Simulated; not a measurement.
Two isomers of C4H7FO: A = `C=CCOCF`, B = `FC1CCOC1`.

Computed with an electronic-structure code on PBE0-D4/def2-TZVP structures; ΔE is electronic, products minus reactants. CBS: MP2 limit from def2 TZ/QZ plus the TZ coupled-cluster correction, frozen cores. Functionals use def2-TZVPP. Each species was taken in one conformer, which may not be the lowest.

**Question.** Which is lower in electronic energy at CCSD(T)/CBS, and by how much? (An estimate is asked.)

**Answer.** The calculation gave: B, by 14.9 kcal/mol.

**Question.** Give E(B) − E(A) in kcal/mol with MP2/def2-TZVPP, CCSD/def2-TZVPP, PBE-D4, ωB97M-V, HF/def2-TZVPP, r2SCAN-D4, CCSD(T)/def2-TZVPP. (Estimate.)

**Answer.** Computed: MP2/def2-TZVPP -16.5, CCSD/def2-TZVPP -15.0, PBE-D4 -15.6, ωB97M-V -16.2, HF/def2-TZVPP -11.1, r2SCAN-D4 -15.9, CCSD(T)/def2-TZVPP -14.8. None reverses the order clearly.

Largest T1 diagnostic: 0.011.

The D4 term adds −1.3 kcal/mol with B3LYP and −0.6 kcal/mol with PBE0; it sums over pairs of atoms, weighted by their polarisabilities, and B3LYP, whose exchange is more repulsive, gets the larger term. In def2-TZVPP, CCSD(T) changes the Hartree–Fock value by −3.7 kcal/mol (the triples alone add +0.2 kcal/mol) and MP2 changes it by −5.4 kcal/mol.

B3LYP here is the variant with VWN-RPA as its local correlation; programs differ in this.

Wall-clock times of runs on species here (13 atoms): PBE0-D4/def2-TZVPP single point (2 runs), 3.5 to 5 s each; r2SCAN-D4/def2-TZVPP single point (2 runs), 6 to 8.5 s each; PBE0-D4/def2-TZVP relaxation (2 runs), 47 to 64 s each; CCSD(T)/def2-TZVPP single point (2 runs), 7.5 min each. They ran on 4 threads of AMD EPYC 7R43 or Arm Neoverse V1. The hosts were shared, so the times are rough. The program was a development build.
